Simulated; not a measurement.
Input file for the program: R-PBE0/def2-TZVPPD on PH3 (SMILES P) with ghost functions, monomers drawn apart or pushed together. Files ending in .json are basis or fitting sets from the Basis Set Exchange.

Input:
```yaml
crystal:
  periodic: [false, false, false]
  atoms:
    - {symbol: P, position_ang: [-0.55176334, 0.17664237, 0.27429872]}
    - {symbol: H, position_ang: [0.71621281, -0.45638740, 0.25560218]}
    - {symbol: H, position_ang: [-1.26417286, -1.04837040, 0.24526878]}
    - {symbol: H, position_ang: [-0.59406875, 0.34277546, -1.13506981]}
basis:
  gaussian:
    orbitals: def2-TZVPPD.json
    ghost_atoms:
      - {symbol: As, position_ang: [-0.44002219, -0.29228999, 4.43363439]}
      - {symbol: H, position_ang: [-1.80375011, 0.38519608, 4.47151607]}
      - {symbol: H, position_ang: [0.29359762, 1.04132551, 4.49209968]}
      - {symbol: H, position_ang: [-0.40490286, -0.45267055, 5.95187043]}
hamiltonian:
  xc: {name: PBE0}
scf: {lower_state_search: off}
```

Output:

```
WARN dft: RAYON_NUM_THREADS=2 ignored (pool sized by the plan → 2); use --threads N
Functional definition: PBE0
these checks for a lower state are left out or cut short: stability, starts, cluster_reference, orbital_swaps, neighbouring_geometries, increment
integrals: 0.10 GiB planned
1072 factors; their error is unknown
mean field: 0.84 GiB planned
mean field evaluation 1: about -9333.5591 eV, gradient 1.1e1 eV
mean field evaluation 2: about -9333.7964 eV, gradient 8.3e0 eV
mean field evaluation 4: about -9333.9554 eV, gradient 2.7e-1 eV
mean field evaluation 8: about -9333.9717 eV, gradient 3.2e-2 eV
mean field -9333.97171010 eV, -343.0171335531 hartree, gradient 1.5e-6 eV, S^2 0.000000; 0 other end points of the search recorded, 0 dependent functions left out
reference -9333.97173713 eV, -343.0171345464 hartree; 9, 9 occupied and 195, 195 virtual orbitals, 1072 factors
Total energy: -9333.97173713 eV, -343.0171345464 hartree
Checks for a lower state left out: stability, starts, cluster_reference, orbital_swaps, neighbouring_geometries, increment
```

Self-consistency was reached.

Cost: very roughly 3.0 core-seconds.
